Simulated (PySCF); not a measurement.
Gas-phase reaction: 4 C2H6 + 4 C3H4 (propyne) ⇌ 5 C4H8 (1-butene)

Energies from PySCF, thermal terms from the rigid-rotor harmonic-oscillator model, ideal gas at 1 bar. 'Table' is the NASA 1993 thermochemical table (part measured, part estimated). S°(298 K) at PBE0/def2-TZVP differs from the NASA 1993 table for C4H8 (1-butene) (-15 J/mol/K); whether the harmonic model or the table's entry is off was not settled. † marks an energy on the PBE0/def2-TZVP geometry and frequencies; other levels use their own. MP2 and CCSD(T) freeze the core. 6-31G* has spherical d functions here. All species are closed-shell singlets. B3LYP is the form with VWN-RPA correlation. MP2 isn't extrapolated to the basis-set limit; its ΔH°(298 K) is -395.2 kJ in def2-SVP and -380.4 kJ in def2-TZVPP. CCSD(T) isn't extrapolated to the basis-set limit. The harmonic model lacks anharmonicity and excited electronic states, which grow with temperature; levels with a mode under 35 cm⁻¹ are left out. Internal rotation in C2H6, C4H8 (1-butene) is treated as a harmonic vibration of one conformer, which makes the entropy rough.

```json
[
 {"level": "table", "ΔH°(298 K), kJ": "-405.3", "minus table": "-", "ΔG°(2500 K), kJ": "492.1"},
 {"level": "B3LYP/6-31G*", "ΔH°(298 K), kJ": "-401.8", "minus table": "3.5", "ΔG°(2500 K), kJ": "632.3"},
 {"level": "B3LYP/def2-TZVP†", "ΔH°(298 K), kJ": "-349.4", "minus table": "55.9", "ΔG°(2500 K), kJ": "677.5"},
 {"level": "CCSD(T)/def2-SVP†", "ΔH°(298 K), kJ": "-425.8", "minus table": "-20.5", "ΔG°(2500 K), kJ": "601.1"},
 {"level": "HF/def2-TZVP†", "ΔH°(298 K), kJ": "-332.2", "minus table": "73.1", "ΔG°(2500 K), kJ": "694.7"},
 {"level": "M06-2X/def2-TZVP†", "ΔH°(298 K), kJ": "-398.8", "minus table": "6.5", "ΔG°(2500 K), kJ": "628.1"},
 {"level": "MP2/def2-SVP†", "ΔH°(298 K), kJ": "-395.2", "minus table": "10.1", "ΔG°(2500 K), kJ": "631.7"},
 {"level": "MP2/def2-TZVPP†", "ΔH°(298 K), kJ": "-380.4", "minus table": "24.9", "ΔG°(2500 K), kJ": "646.5"},
 {"level": "PBE0/def2-QZVP†", "ΔH°(298 K), kJ": "-435.5", "minus table": "-30.2", "ΔG°(2500 K), kJ": "591.4"},
 {"level": "ωB97M-V/def2-TZVP†", "ΔH°(298 K), kJ": "-418.5", "minus table": "-13.2", "ΔG°(2500 K), kJ": "608.4"},
 {"level": "ωB97X-V/def2-TZVP†", "ΔH°(298 K), kJ": "-441.4", "minus table": "-36.1", "ΔG°(2500 K), kJ": "585.5"}
]
```
